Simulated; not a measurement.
## Rock-salt PbSe: TO phonon frequency at L by level of theory

No measured frequency is used here. The LDA row is at the measured cell, the others at each level's own relaxed cell.

```json
[
 {"level (code)": "LDA", "value (cm⁻¹)": "?", "cell (Å³/atom)": "28.71"},
 {"level (code)": "PBE", "value (cm⁻¹)": "115", "cell (Å³/atom)": "30.05"},
 {"level (code)": "PBE+SOC", "value (cm⁻¹)": "115", "cell (Å³/atom)": "29.87"},
 {"level (code)": "r²SCAN", "value (cm⁻¹)": "121", "cell (Å³/atom)": "29.47"},
 {"level (code)": "B3LYP (VWN-RPA form)", "value (cm⁻¹)": "?", "cell (Å³/atom)": "31.15"},
 {"level (code)": "HSE06", "value (cm⁻¹)": "121", "cell (Å³/atom)": "29.38"}
]
```

**Question.** Some entries are withheld; supply them.

**Answer.** 
- LDA, value (cm⁻¹): 119
- B3LYP (VWN-RPA form), value (cm⁻¹): 111

Density-functional levels without +SOC have no spin–orbit coupling. PBE+SOC: the solid has no gap at this level, which affects its response. With PBE+SOC and B3LYP the TO mode at Γ is imaginary (about −14 and −43 cm⁻¹), so at these levels the rock-salt structure is unstable and held by symmetry. Values are at the level's own relaxed cell; LDA at the measured cell. Cutoffs and k meshes differ between the levels. The program's density-functional and Hartree–Fock values are scalar-relativistic unless marked +SOC, with PAW data made under PBE.
